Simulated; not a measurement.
Antifluorite Na₂Se was calculated with r²SCAN+rVV10 (PAW).

Run with plane-wave cutoff 560 eV, 8×8×8 k mesh, Fermi–Dirac smearing 0.01 eV, scalar-relativistic PAW data made under PBE.

Pressure at four volumes; x = ln(V/25.633 Å³). One pressure is withheld.

```json
[
 {"V (Å³/atom)": "24.095", "x": "-0.0619", "P (GPa)": "1.926"},
 {"V (Å³/atom)": "25.633", "x": "0.0000", "P (GPa)": "0.001"},
 {"V (Å³/atom)": "26.658", "x": "0.0392", "P (GPa)": "-0.981"},
 {"V (Å³/atom)": "27.171", "x": "0.0583", "P (GPa)": "?"}
]
```

Question: Pass a parabola P(x) through the three rows shown, estimate the bulk modulus and its pressure derivative near zero pressure, and predict the withheld pressure.

Answer: Slopes between the rows: (0.001 − (1.926))/(0.0000 − (-0.0619)) = -31.10 and (-0.981 − (0.001))/(0.0392 − (0.0000)) = -25.05 GPa. Their difference over the span 0.1011 is c = 6.05/0.1011 = 59.8 GPa, so P(x) = 1.926 + (-31.10)(x − (-0.0619)) + 59.8 (x − (-0.0619))(x − (0.0000)). At the middle row B = −dP/dx = −[-31.10 + 59.8 × 0.0619] = 27.4 GPa, and B′ = dB/dP = 2c/B = 4.4. At x = 0.0583 the parabola gives -1.393 GPa; the run gives -1.400 GPa. The Birch–Murnaghan fit to the energies at all volumes has B0 = 27.2 GPa and B′ = 4.3.
